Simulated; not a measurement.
`C#CCCS` + H₂ → `C#CC` + CH₃SH at 700 K and 1 bar (hydrogenolysis of a C–C bond).

Computed with an electronic-structure code on PBE0-D4/def2-TZVP structures; ΔE is electronic, products minus reactants. CCSD(T)/CBS adds triple-zeta CCSD(T) − MP2 to the extrapolated MP2 energy (def2 sets, frozen cores). This one scheme is used for every species. One conformer a species, not always the lowest.

```csv
species,CCSD(T)/CBS energy (Eh),H − E (kJ/mol),S (J/(mol·K))
`C#CCCS`,-553.52820,296.9,439.6
H₂,-1.17544,46.8,155.3
`C#CC`,-116.49627,191.4,312.9
CH₃SH,-438.22835,160.2,309.0
```

H − E and S are ideal-gas, rigid-rotor, harmonic terms from PBE0-D4/def2-TZVP, for one conformer and one mirror image of each species. For small species the MP2-based limit differs from directly extrapolated CCSD(T) by up to some mEh (0.8 for H₂); such offsets cancel only in part. 1 Eh = 2625.50 kJ/mol, R = 8.31446 J/(mol·K).

**Question.** By hand: ΔE, ΔH, ΔS and ΔG.

**Answer.** ΔE = (-116.49627) + (-438.22835) − (-553.52820) − (-1.17544) = -0.02098 Eh = -55.1 kJ/mol. Δ(H − E) = 191.4 + 160.2 − 296.9 − 46.8 = 7.9, so ΔH = -47.2 kJ/mol. ΔS = 312.9 + 309.0 − 439.6 − 155.3 = 27.0 J/(mol·K). ΔG = -47.2 − 700 × (27.0)/1000 = -66.1 kJ/mol.

**Question.** By hand: the equilibrium constant, and the temperature at which ΔG would vanish if ΔH and ΔS stayed fixed.

**Answer.** log₁₀ K = −ΔG/(RT ln 10) = 4.9. ΔH and −TΔS have one sign here, so there is no such temperature.

TΔS isn't small against ΔH here. A doubt of 5 kJ/mol in ΔE shifts log₁₀ K by 0.4 here. Other conformers and mirror images would add mixing entropy, several J/(mol·K) or more a flexible species. These are equilibria of isolated gas molecules and say nothing of rates. Largest T1 diagnostic: 0.011 (customary marks: 0.02 for closed shells, 0.045 for open ones).

Wall-clock times of runs on species here (2 to 11 atoms): PBE0-D4/def2-TZVP relaxation (4 runs), 0.15 to 28 s each; PBE0-D4/def2-TZVP vibrational analysis (4 runs), 0.15 s to 2.4 min each. They ran on 2 to 4 threads of Arm Neoverse V1 or Intel Xeon 6975P-C (where recorded). Some hosts were shared, and the program was a development build.
